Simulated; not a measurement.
**Smallest direct gap on the k points sampled of rock-salt RbCl at several levels of theory**

No measured value is used here.

| level (code) | value (eV) |
|---|---|
| LDA+SOC | 4.49 |
| BLYP | 4.96 |
| PBE+SOC | 4.94 |
| PBEsol+SOC | ___ |
| RPBE | ___ |
| B3LYP (VWN-RPA form) | 6.55 |
| HSE06+SOC | 6.24 |
| PBE0 | ___ |
| Hartree–Fock | 13.12 |
| G0W0@LDA | 7.72 ± 0.008 |
| G0W0@PBE | 7.87 ± 0.005 |
| G0W0@PBE0 | ___ |

Problem. Fill in the missing entries.

Solution. 
- PBEsol+SOC, value (eV): 4.79
- RPBE, value (eV): 5.33
- PBE0, value (eV): 7.02
- G0W0@PBE0, value (eV): 8.71 ± 0.002

Computed values are for a static lattice. Levels without +SOC have no spin–orbit coupling; where heavier elements are present it shifts gaps, mostly down, and can invert bands.  A ± on a computed value is a rough bar: the spread of its extrapolation, a floor set from checks against published values, or a statistical error. G0W0@PBE0: GW on a hybrid start was not checked against another program. Values are at the measured cell. Cutoffs and k meshes differ between the levels. The program's density-functional and Hartree–Fock values are scalar-relativistic unless marked +SOC, with PAW data made under PBE.
